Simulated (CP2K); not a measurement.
**BLYP-D3(BJ)/DZVP-MOLOPT-SR-GTH (core potential) run of C4H6 (1,3-butadiene)**

What is the vertical singlet–triplet gap of C4H6 (1,3-butadiene) at BLYP-D3(BJ)/DZVP-MOLOPT-SR-GTH (core potential)? 

The calculation is run with CP2K 2026.2.

1 further run of the same task is left out (set aside as unsound or not needed).

### Step 1. Starting point

The species is C4H6 (10 atoms), meant as a singlet with charge 0. As SMILES, `C=CC=C`. The coordinates come from a PBE0-D4/def2-TZVP relaxation. This is one conformer, not always the lowest.

Bond lengths: C1–C2 1.332 Å, C2–C3 1.449 Å, C3–C4 1.332 Å, C1–H5 1.085 Å, C1–H6 1.083 Å, C2–H7 1.088 Å, C3–H8 1.088 Å, C4–H9 1.085 Å, C4–H10 1.083 Å. Some angles: C1–C2–C3 124.1°, C2–C3–C4 124.1°, C1–C2–H7 119.5°, C3–C2–H7 116.4°, C2–C1–H5 121.2°, C2–C1–H6 121.7°, C2–C3–H8 116.4°, C4–C3–H8 119.5°, C3–C4–H9 121.2°, C3–C4–H10 121.7°.

### Step 2. The energy at BLYP-D3(BJ)/DZVP-MOLOPT-SR-GTH (core potential)

job.inp reads:

```
&GLOBAL
 PROJECT job
 RUN_TYPE ENERGY
 PRINT_LEVEL MEDIUM
&END

&FORCE_EVAL
 METHOD Quickstep
 &DFT
  BASIS_SET_FILE_NAME BASIS_MOLOPT
  POTENTIAL_FILE_NAME GTH_POTENTIALS
  CHARGE 0
  MULTIPLICITY 1
  &QS
   METHOD GPW
   EPS_DEFAULT 1.0E-10
  &END
  &MGRID
   CUTOFF 400
   REL_CUTOFF 50
   NGRIDS 4
  &END
  &POISSON
   PERIODIC NONE
   POISSON_SOLVER MULTIPOLE
  &END
  &SCF
   SCF_GUESS ATOMIC
   EPS_SCF 1.0E-06
   MAX_SCF 80
   ADDED_MOS 3
   &DIAGONALIZATION
    ALGORITHM STANDARD
   &END
   &MIXING
    METHOD PULAY_MIXING
    ALPHA 0.4
    NBUFFER 4
   &END
  &END
  &XC
   &XC_FUNCTIONAL BLYP
   &END
   &VDW_POTENTIAL
    POTENTIAL_TYPE PAIR_POTENTIAL
    &PAIR_POTENTIAL
     TYPE DFTD3(BJ)
     PARAMETER_FILE_NAME dftd3.dat
     REFERENCE_FUNCTIONAL BLYP
     R_CUTOFF 15
    &END
   &END
  &END
  &PRINT
   &MOMENTS
    PERIODIC F
    REFERENCE COM
    MAX_MOMENT 1
   &END
   &MO ON
    ENERGIES T
    OCCUPATION_NUMBERS T
    NDIGITS 6
    &EACH
     QS_SCF 0
    &END
    ADD_LAST NUMERIC
   &END
   &HIRSHFELD OFF
   &END
  &END
 &END
 &SUBSYS
  &CELL
   ABC [angstrom] 11.2 10 11.1
   PERIODIC NONE
  &END
  &COORD
   C     -1.238700     0.817200    -1.071400
   C     -0.552400     0.453400     0.010700
   C      0.569100    -0.463500    -0.010200
   C      1.255300    -0.827500     1.072000
   H     -0.984700     0.433100    -2.054200
   H     -2.072000     1.506400    -1.011400
   H     -0.830800     0.855200     0.982800
   H      0.847600    -0.865200    -0.982300
   H      1.001000    -0.443600     2.054900
   H      2.088600    -1.516600     1.012000
  &END
  &TOPOLOGY
   &CENTER_COORDINATES
   &END
  &END
  &KIND C
   BASIS_SET DZVP-MOLOPT-SR-GTH-q4
   POTENTIAL GTH-BLYP-q4
  &END
  &KIND H
   BASIS_SET DZVP-MOLOPT-SR-GTH-q1
   POTENTIAL GTH-BLYP-q1
  &END
 &END
&END
```

Started as:

```sh
$ OMP_NUM_THREADS=1 cp2k.psmp -i job.inp -o job.out
```

What it wrote:

```text
CP2K| version string:                                       CP2K version 2026.2
[...]
 GLOBAL| Method name                                                        CP2K
[...]
 GLOBAL| Run type                                                         ENERGY
[...]
 DFT| Spin restricted Kohn-Sham (RKS) calculation                            RKS
 DFT| Multiplicity                                                             1
[...]
 DFT| Charge                                                                   0
[...]
 FUNCTIONAL| BECKE88:
 FUNCTIONAL| LYP:
[...]
 QS| Method:                                                                 GPW
[...]
 QS| Density cutoff [a.u.]:                                                200.0
[...]
 QS| Relative density cutoff [a.u.]:                                        25.0
[...]
                             - Atoms:                                         10
[...]
                             - Spherical basis functions:                     82
[...]
 Number of electrons:                                                         22
[...]
     1 NoMix/Diag. 0.40E+00    1.2     0.88109194       -25.0571456546 -2.51E+01
[...]
    21 Pulay/Diag. 0.40E+00    1.5     0.00000080       -26.1955521115  5.31E-08
  *** SCF run converged in    21 steps ***
[...]
  Overlap energy of the core charge distribution:               0.00000391206426
  Self energy of the core charge distribution:                -61.86679998416575
  Core Hamiltonian energy:                                     19.82416282406314
  Hartree energy:                                              24.85969974542658
  Exchange-correlation energy:                                 -8.99924539762162
  Dispersion energy:                                           -0.01337321126610
  Total energy:                                               -26.19555211149949
[...]
                     Mulliken Population Analysis
 #  Atom  Element  Kind  Atomic population                           Net charge
       1     C        1          4.099695                             -0.099695
       2     C        1          4.025640                             -0.025640
       3     C        1          4.025645                             -0.025645
       4     C        1          4.099710                             -0.099710
       5     H        2          0.961335                              0.038665
       6     H        2          0.957663                              0.042337
       7     H        2          0.955661                              0.044339
       8     H        2          0.955665                              0.044335
       9     H        2          0.961298                              0.038702
      10     H        2          0.957688                              0.042312
 # Total charge                             22.000000                 -0.000000
[...]
  Dipole moment [Debye]
    X= -0.9821966E-04 Y= -0.1583600E-04 Z= -0.3248766E-04  Total=      0.0001047
 ENERGY| Total FORCE_EVAL ( QS ) energy [hartree]            -26.195552111499488
[...]
```

Run time: 33 s. Hardware: 1 thread of Arm Neoverse V1, shared host; peak memory 1.3 GiB.

### Step 3. The triplet, same level

mol.inp reads:

```
&FORCE_EVAL
    METHOD QUICKSTEP
    &DFT
        BASIS_SET_FILE_NAME BASIS_MOLOPT
        POTENTIAL_FILE_NAME GTH_POTENTIALS
        MULTIPLICITY 3
        UKS T
        &QS
            METHOD GPW
            EPS_DEFAULT 1.0E-10
        &END
        &MGRID
            CUTOFF 400
            REL_CUTOFF 50
            NGRIDS 4
        &END
        &POISSON
            PERIODIC NONE
            POISSON_SOLVER MULTIPOLE
        &END
        &SCF
            SCF_GUESS ATOMIC
            EPS_SCF 1.0E-06
            MAX_SCF 30
            &OT
                MINIMIZER CG
                PRECONDITIONER FULL_ALL
            &END
            &OUTER_SCF
                EPS_SCF 1.0E-06
                MAX_SCF 5
            &END
        &END
        &XC
            &XC_FUNCTIONAL BLYP
            &END
            &VDW_POTENTIAL
                POTENTIAL_TYPE PAIR_POTENTIAL
                &PAIR_POTENTIAL
                    TYPE DFTD3(BJ)
                    PARAMETER_FILE_NAME dftd3.dat
                    REFERENCE_FUNCTIONAL BLYP
                    R_CUTOFF 15
                &END
            &END
        &END
        &PRINT
            &MOMENTS
                PERIODIC F
                REFERENCE COM
                MAX_MOMENT 1
            &END
            &MO_CUBES
                NLUMO 3
                NHOMO -1
                WRITE_CUBE F
            &END
            &HIRSHFELD OFF
            &END
        &END
    &END
    &SUBSYS
        &CELL
            ABC 11.2 10 11.1
            PERIODIC NONE
        &END
        &COORD
            C     -1.238700     0.817200    -1.071400
            C     -0.552400     0.453400     0.010700
            C      0.569100    -0.463500    -0.010200
            C      1.255300    -0.827500     1.072000
            H     -0.984700     0.433100    -2.054200
            H     -2.072000     1.506400    -1.011400
            H     -0.830800     0.855200     0.982800
            H      0.847600    -0.865200    -0.982300
            H      1.001000    -0.443600     2.054900
            H      2.088600    -1.516600     1.012000
        &END
        &TOPOLOGY
            &CENTER_COORDINATES
            &END
        &END
        &KIND C
            BASIS_SET DZVP-MOLOPT-SR-GTH-q4
            POTENTIAL GTH-BLYP-q4
        &END
        &KIND H
            BASIS_SET DZVP-MOLOPT-SR-GTH-q1
            POTENTIAL GTH-BLYP-q1
        &END
    &END
&END

&GLOBAL
    PROJECT_NAME mol
    RUN_TYPE ENERGY
    PRINT_LEVEL MEDIUM
&END
```

Started as:

```sh
$ OMP_NUM_THREADS=1 cp2k.psmp -i mol.inp > mol.out 2>&1
```

What it wrote, cut to the lines that bear on the results:

```text
CP2K| version string:                                       CP2K version 2026.2
[...]
 GLOBAL| Method name                                                        CP2K
[...]
 GLOBAL| Run type                                                         ENERGY
[...]
 DFT| Spin unrestricted (spin-polarized) Kohn-Sham calculation               UKS
 DFT| Multiplicity                                                             3
[...]
 DFT| Charge                                                                   0
[...]
 FUNCTIONAL| BECKE88:
 FUNCTIONAL| LYP:
[...]
 QS| Method:                                                                 GPW
[...]
 QS| Density cutoff [a.u.]:                                                200.0
[...]
 QS| Relative density cutoff [a.u.]:                                        25.0
[...]
                             - Atoms:                                         10
[...]
                             - Spherical basis functions:                     82
[...]
 Number of electrons:                                                         12
[...]
     1 OT CG       0.15E+00    2.5     0.08815423       -23.8158887097 -2.38E+01
[...]
     6 OT CG       0.36E+00    2.7     0.00000082       -26.0786907654 -3.95E-09
  *** SCF run converged in     6 steps ***
[...]
  Overlap energy of the core charge distribution:               0.00000391206426
  Self energy of the core charge distribution:                -61.86679998416575
  Core Hamiltonian energy:                                     20.06697309449967
  Hartree energy:                                              24.78179854731350
  Exchange-correlation energy:                                 -9.04729312382629
  Dispersion energy:                                           -0.01337321126610
  Total energy:                                               -26.07869076538071
[...]
                     Mulliken Population Analysis
 #  Atom  Element  Kind  Atomic population (alpha,beta) Net charge  Spin moment
       1     C        1         2.426210     1.672790    -0.099000     0.753420
       2     C        1         2.147751     1.882546    -0.030296     0.265205
       3     C        1         2.147945     1.882345    -0.030290     0.265600
[...]
  Dipole moment [Debye]
    X=  0.3854091E-04 Y= -0.8538741E-04 Z=  0.2790191E-04  Total=      0.0000977
[...]
 HOMO - LUMO gap [eV] :    2.504753
 ENERGY| Total FORCE_EVAL ( QS ) energy [hartree]            -26.078690765380713
[...]
```

Run time: 2.5 min. Hardware: 1 thread of Arm Neoverse V1, shared host; peak memory 1.2 GiB.

### Step 4. Outcome

At BLYP-D3(BJ)/DZVP-MOLOPT-SR-GTH (core potential):

| quantity | value |
| --- | --- |
| singlet: total energy | -26.19555 Eh |
| singlet: dipole moment | 0.00 D |
| singlet: HOMO energy | -5.44 eV |
| singlet: LUMO energy | -1.37 eV |
| singlet: HOMO–LUMO gap | 4.07 eV |
| singlet: dispersion energy | -35.11 kJ/mol |
| triplet: total energy | -26.07869 Eh |
| triplet: dipole moment | 0.00 D |
| triplet: HOMO energy (highest over α and β) | -2.21 eV |
| triplet: dispersion energy | -35.11 kJ/mol |
| triplet: ⟨S²⟩ | 2.006 |
| vertical energy of the triplet above the singlet | 3.180 eV |

**Reading.** At this shape the triplet lies 3.18 eV (73 kcal/mol) above the singlet.
